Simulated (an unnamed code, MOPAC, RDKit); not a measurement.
Noncovalent pair: H2O (SMILES O) (first 3 atoms) with C2H4 (SMILES C=C); geometry from B3LYP-D3(BJ)/def2-TZVP, rigid monomers moved along the line of their centres of mass till H3···C5 is 2.83 Å.
(charge 0, multiplicity 1):
```tsv
atom	x (Å)	y (Å)	z (Å)
O	0.1368	0.0734	-0.5066
H	-0.6768	0.5221	-0.7576
H	0.1165	0.0402	0.4589
C	-0.3251	-0.5954	3.1854
C	0.3032	0.5720	3.2356
H	-1.4046	-0.6642	3.2472
H	0.2147	-1.5292	3.0843
H	1.3828	0.6412	3.1778
H	-0.2369	1.5053	3.3404
```

Monomers are frozen at their geometry in the pair; levels with a basis set take the counterpoise correction.

Cores are frozen in the correlated methods. CBS: X⁻³ extrapolation of the correlation energy, Hartree–Fock from the larger set. The state that AM1 reach isn't checked.

Codes used: unnamed code (Gaussian orbitals); MOPAC for AM1 (differences of heats of formation); RDKit for the force fields.

Question: Estimate the interaction energy that MP2/CBS(aug-cc-pVDZ, aug-cc-pVTZ) + ΔCCSD(T)/aug-cc-pVDZ returns for this input.

Answer: -2.1 kcal/mol

Question: What is the computed interaction energy (MMFF94)?

Answer: -1.5 kcal/mol

Question: What interaction energy does AM1 give?

Answer: -0.5 kcal/mol

The unnamed code is a program for electronic structure.
